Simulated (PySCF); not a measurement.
PySCF input:

```python
from pyscf import gto, scf, dft

mol = gto.M(
    atom='''
    O     0.04506196   -0.76326742   -0.00033480
    C     0.02554004    0.62401008    0.00008452
    C     1.39881450   -1.38514142   -0.00460205
    C    -1.41891819    1.12299125    0.00459498
    H     0.56425370    1.02806812    0.88086636
    H     0.55890179    1.02852619   -0.88373893
    H     1.91752030   -0.92164996   -0.88283989
    H     1.92283869   -0.92210516    0.87071378
    H    -1.94842248    0.75240963   -0.87706723
    H    -1.94306535    0.75195111    0.88926030
    H    -1.46514037    2.21777999    0.00501936
    ''',
    basis='def2-tzvpd',
    charge=-1,
    spin=0,
    verbose=4,
)

mf = dft.RKS(mol, xc='m062x').density_fit(auxbasis='def2-universal-jkfit')
mf.grids.level = 4
mf.conv_tol = 1e-9
mf.max_cycle = 100
mf.max_memory = 1500
mf.kernel()
if not mf.converged:
    mf = mf.newton()
    mf.kernel(mf.make_rdm1())
mf.analyze()
```

Task: Predict the final energy.

Result: -193.65245 Eh (M06-2X/def2-TZVPD).
